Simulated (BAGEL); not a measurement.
# C4H3F (SMILES FC=C1C=C1), step by step

Aim: the energy (HF/cc-pVDZ), then a single-point energy (NEVPT2(4,4)/cc-pVDZ) of C4H3F. 

The results are computed with BAGEL 1.2.2.

**1. The system as given**

The species is C4H3F (8 atoms), meant as a singlet with charge 0. SMILES: `FC=C1C=C1`. The C2–C3 distance was set to 2.090 Å, away from the relaxed value.

Bond lengths: F1–C2 1.366 Å, C3–C4 1.450 Å, C3–C5 1.455 Å, C4–C5 1.319 Å, C2–H6 1.077 Å, C4–H7 1.062 Å, C5–H8 1.062 Å. Angles: C3–C4–C5 63.2°, C4–C3–C5 54.0°, C3–C5–C4 62.8°, F1–C2–H6 112.1°, C3–C4–H7 146.4°, C5–C4–H7 150.4°, C3–C5–H8 146.8°, C4–C5–H8 150.4°. A long bond or contact: C2–C3 2.090 Å.

**2. The energy at HF/cc-pVDZ (density fitting with AutoAux) (run 1)**

Input file input.json:

```json
{ "bagel" : [

{
  "title" : "molecule",
  "basis" : "cc-pvdz.json",
  "df_basis" : "cc-pvdz-autoaux.json",
  "angstrom" : true,
  "geometry" : [
    { "atom" : "F", "xyz" : [      -1.243588,       1.658108,       2.342870 ] },
    { "atom" : "C", "xyz" : [      -0.236228,       1.675398,       1.420750 ] },
    { "atom" : "C", "xyz" : [       0.014090,       0.106820,       0.063210 ] },
    { "atom" : "C", "xyz" : [       0.691620,      -0.551450,      -1.037450 ] },
    { "atom" : "C", "xyz" : [      -0.348830,      -1.175830,      -0.519340 ] },
    { "atom" : "H", "xyz" : [       0.367512,       2.563938,       1.497640 ] },
    { "atom" : "H", "xyz" : [       1.485380,      -0.506950,      -1.741700 ] },
    { "atom" : "H", "xyz" : [      -1.011570,      -2.005410,      -0.498770 ] }
  ]
},

{
  "title" : "hf"
},

{
  "title" : "print",
  "file" : "orbitals.molden",
  "orbitals" : true
}

]}
```

The basis set cc-pVDZ is read from a file made from the Basis Set Exchange's data (not shown).

Started as:

```bash
$ BAGEL_NUM_THREADS=1 BAGEL input.json > input.out
```

What it wrote:

```text
* using 1 threads per process

  ===============================================================
  ===============================================================

  *** Geometry ***

  { "atom" : "F", "xyz" : [     -2.350041,      3.133370,      4.427383 ] },
  { "atom" : "C", "xyz" : [     -0.446406,      3.166043,      2.684828 ] },
  { "atom" : "C", "xyz" : [      0.026626,      0.201861,      0.119450 ] },
  { "atom" : "C", "xyz" : [      1.306972,     -1.042089,     -1.960496 ] },
  { "atom" : "C", "xyz" : [     -0.659193,     -2.221997,     -0.981410 ] },
  { "atom" : "H", "xyz" : [      0.694497,      4.845141,      2.830129 ] },
  { "atom" : "H", "xyz" : [      2.806961,     -0.957997,     -3.291336 ] },
  { "atom" : "H", "xyz" : [     -1.911590,     -3.789676,     -0.942539 ] },

  Number of auxiliary basis functions:      630

  Since a DF basis is specified, we compute 2- and 3-index integrals:
    o Being stored without compression. Storage requirement is 0.036 GB

  Number of basis functions:       85
  Number of electrons      :       36

    * METHOD: MOLECULE                             0.93

  *** RHF ***

  === Nuclear Repulsion ===
   127.5921290091

      * DIIS with orbital gradients will be used.

  === RHF iteration (cc-pvdz.json) ===
      0       -252.14084269          0.01204724           0.10
      1       -252.25285045          0.00645446           0.10
      2       -252.28708579          0.00239913           0.10
      3       -252.29284443          0.00083077           0.11
      4       -252.29384812          0.00050411           0.18
      5       -252.29441197          0.00026901           0.17
      6       -252.29476667          0.00018803           0.18
      7       -252.29491051          0.00005916           0.17
      8       -252.29492123          0.00003368           0.18
      9       -252.29492434          0.00001211           0.18
     10       -252.29492457          0.00000533           0.17
     11       -252.29492461          0.00000203           0.17
     12       -252.29492461          0.00000085           0.18
     13       -252.29492461          0.00000046           0.18
     14       -252.29492461          0.00000023           0.17
     15       -252.29492461          0.00000017           0.14
     16       -252.29492461          0.00000013           0.11
     17       -252.29492461          0.00000011           0.11
     18       -252.29492461          0.00000008           0.15
     19       -252.29492461          0.00000005           0.18
     20       -252.29492461          0.00000004           0.17
     21       -252.29492461          0.00000001           0.17
     22       -252.29492461          0.00000001           0.16
    * SCF iteration converged.

    * Permanent dipole moment:
           (   -0.755975,     1.659577,     1.892021) a.u.

    * METHOD: HF                                   3.77

    * METHOD: PRINT                                0.02

  ===============================================================
```

Run time: 5.4 s. Hardware: 1 thread of Intel Xeon at 2.50GHz (Skylake/Cascade Lake), shared host; peak memory 0.14 GiB.

**3. A single-point energy at NEVPT2(4,4)/cc-pVDZ (density fitting with AutoAux, property bond stretch) (run 2)**

Input file nevpt2.json:

```json
{ "bagel": [

{
  "title": "molecule",
  "basis": "cc-pvdz.json",
  "df_basis": "cc-pvdz-autoaux.json",
  "angstrom": true,
  "geometry": [
    { "atom": "F", "xyz": [   -1.243588,    1.658108,    2.342870 ] },
    { "atom": "C", "xyz": [   -0.236228,    1.675398,    1.420750 ] },
    { "atom": "C", "xyz": [    0.014090,    0.106820,    0.063210 ] },
    { "atom": "C", "xyz": [    0.691620,   -0.551450,   -1.037450 ] },
    { "atom": "C", "xyz": [   -0.348830,   -1.175830,   -0.519340 ] },
    { "atom": "H", "xyz": [    0.367512,    2.563938,    1.497640 ] },
    { "atom": "H", "xyz": [    1.485380,   -0.506950,   -1.741700 ] },
    { "atom": "H", "xyz": [   -1.011570,   -2.005410,   -0.498770 ] }
  ]
},
{ "title": "hf" },
{ "title": "nevpt2", "nstate": 1, "nact": 4, "nclosed": 16, "active": [15, 18, 19, 20], "maxiter": 200, "natocc": true, "ncore": 5 }

]}
```

The basis set cc-pVDZ is read from a file made from the Basis Set Exchange's data (not shown).

Started as:

```bash
$ BAGEL_NUM_THREADS=1 BAGEL nevpt2.json > nevpt2.out
```

What it wrote:

```text
* using 1 threads per process

  ===============================================================
  ===============================================================

  *** Geometry ***

  { "atom" : "F", "xyz" : [     -2.350041,      3.133370,      4.427383 ] },
  { "atom" : "C", "xyz" : [     -0.446406,      3.166043,      2.684828 ] },
  { "atom" : "C", "xyz" : [      0.026626,      0.201861,      0.119450 ] },
  { "atom" : "C", "xyz" : [      1.306972,     -1.042089,     -1.960496 ] },
  { "atom" : "C", "xyz" : [     -0.659193,     -2.221997,     -0.981410 ] },
  { "atom" : "H", "xyz" : [      0.694497,      4.845141,      2.830129 ] },
  { "atom" : "H", "xyz" : [      2.806961,     -0.957997,     -3.291336 ] },
  { "atom" : "H", "xyz" : [     -1.911590,     -3.789676,     -0.942539 ] },

  Number of auxiliary basis functions:      630

  Since a DF basis is specified, we compute 2- and 3-index integrals:
    o Being stored without compression. Storage requirement is 0.036 GB

  Number of basis functions:       85
  Number of electrons      :       36

    * METHOD: MOLECULE                             0.69

  *** RHF ***

  === Nuclear Repulsion ===
   127.5921290091

      * DIIS with orbital gradients will be used.

  === RHF iteration (cc-pvdz.json) ===
      0       -252.14084269          0.01204724           0.16
      1       -252.25285045          0.00645446           0.15
      2       -252.28708579          0.00239913           0.16
      3       -252.29284443          0.00083077           0.12
      4       -252.29384812          0.00050411           0.11
      5       -252.29441197          0.00026901           0.11
      6       -252.29476667          0.00018803           0.15
      7       -252.29491051          0.00005916           0.16
      8       -252.29492123          0.00003368           0.11
      9       -252.29492434          0.00001211           0.11
     10       -252.29492457          0.00000533           0.11
     11       -252.29492461          0.00000203           0.11
     12       -252.29492461          0.00000085           0.11
     13       -252.29492461          0.00000046           0.11
     14       -252.29492461          0.00000023           0.11
     15       -252.29492461          0.00000017           0.11
     16       -252.29492461          0.00000013           0.11
     17       -252.29492461          0.00000011           0.11
     18       -252.29492461          0.00000008           0.11
     19       -252.29492461          0.00000005           0.11
     20       -252.29492461          0.00000004           0.11
     21       -252.29492461          0.00000001           0.12
     22       -252.29492461          0.00000001           0.12
    * SCF iteration converged.

    * Permanent dipole moment:
           (   -0.755975,     1.659577,     1.892021) a.u.

    * METHOD: HF                                   3.08

    * freezing 5 orbitals
  ---------------------------
      CASSCF calculation
  ---------------------------

    ==== Active orbitals : =====
         Orbital 15
         Orbital 18
         Orbital 19
         Orbital 20
    ============================

    * nstate   :      1
    * nclosed  :     16
    * nact     :      4
    * nvirt    :     65
  === CASSCF iteration (cc-pvdz.json) ===

    * Using the second-order algorithm

      0  0      -252.31896052     4.31e-03      0.07

      1  0      -252.33966943     3.93e-03      0.97

      2  0      -252.34480905     2.98e-03      1.35

      3  0      -252.34882764     2.71e-03      1.23

      4  0      -252.35213847     2.26e-03      0.88

      5  0      -252.35427828     1.63e-03      0.90

      6  0      -252.35531683     1.02e-03      0.75

      7  0      -252.35570905     5.83e-04      1.07

      8  0      -252.35583321     3.13e-04      0.95

      9  0      -252.35586854     1.63e-04      0.98

     10  0      -252.35587801     8.30e-05      0.97

     11  0      -252.35588047     4.20e-05      0.99

     12  0      -252.35588111     2.12e-05      0.95

     13  0      -252.35588127     1.07e-05      1.03

     14  0      -252.35588131     5.35e-06      1.25

     15  0      -252.35588132     2.69e-06      1.28

     16  0      -252.35588132     1.35e-06      1.38

     17  0      -252.35588132     6.77e-07      1.20

     18  0      -252.35588132     3.40e-07      1.20

     19  0      -252.35588132     1.70e-07      1.01

     20  0      -252.35588132     8.56e-08      0.73

     21  0      -252.35588132     4.29e-08      0.84

     22  0      -252.35588132     2.15e-08      0.68

     23  0      -252.35588132     1.08e-08      0.63

     24  0      -252.35588132     5.42e-09      0.69

    * Second-order optimization converged. *

     guess   0:   closed 11..                 open ....

  === FCI iteration ===

      0  0      -252.25771638     3.47e-02      0.00
      1  0      -252.33321994     1.67e-02      0.00
      2  0      -252.35269368     8.42e-03      0.00
      3  0      -252.35576749     1.53e-03      0.00
      4  0      -252.35587797     2.53e-04      0.00
      5  0      -252.35588129     2.10e-05      0.00
      6  0      -252.35588131     5.31e-06      0.00
      7  0      -252.35588132     5.19e-06      0.00
      8  0      -252.35588132     1.41e-06      0.00
      9  0      -252.35588132     2.80e-07      0.00
     10  0      -252.35588132     4.77e-08      0.00
     11  0      -252.35588132     2.97e-09      0.00
     12  0      -252.35588132     2.73e-10      0.00
     13  0 *    -252.35588132     4.08e-11      0.00

     * ci vector, state   0, <S^2> = 0.0000
       22..     0.8837208159
       2.2.    -0.4253952189
       .2.2    -0.1449044902
       ..22     0.0738343291
       ab.2     0.0618187649
       ba.2     0.0618187649

  === DF-NEVPT2 calculation ===

    * 3-index integral transformation done
    * assembly done

      NEVPT2 correlation energy:   -0.6712245998      0.64

          (+0)     -0.4496870387
          (+0)'    -0.0857992498
          (+1)     -0.0233619925
          (+1)'    -0.0000063300
          (+2)     -0.0018472478
          (-1)     -0.0983004172
          (-1)'    -0.0035603520
          (-2)     -0.0086619718

      NEVPT2 total energy:       -253.0271059190

    * METHOD: NEVPT2                              25.35

  ===============================================================
```

Run time: 30 s. Hardware: 1 thread of Intel Xeon at 2.50GHz (Skylake/Cascade Lake), shared host; peak memory 0.14 GiB.

**4. Results**

| quantity | value |
| --- | --- |
| run 1, HF/cc-pVDZ: total energy | -252.29492 Eh |
| run 1, HF/cc-pVDZ: dipole moment | 6.68 D |
| run 1, HF/cc-pVDZ: HOMO energy | -6.20 eV |
| run 1, HF/cc-pVDZ: LUMO energy | 2.78 eV |
| run 1, HF/cc-pVDZ: HOMO–LUMO gap | 8.98 eV |
| run 2, NEVPT2(4,4)/cc-pVDZ: total energy | -253.02711 Eh |
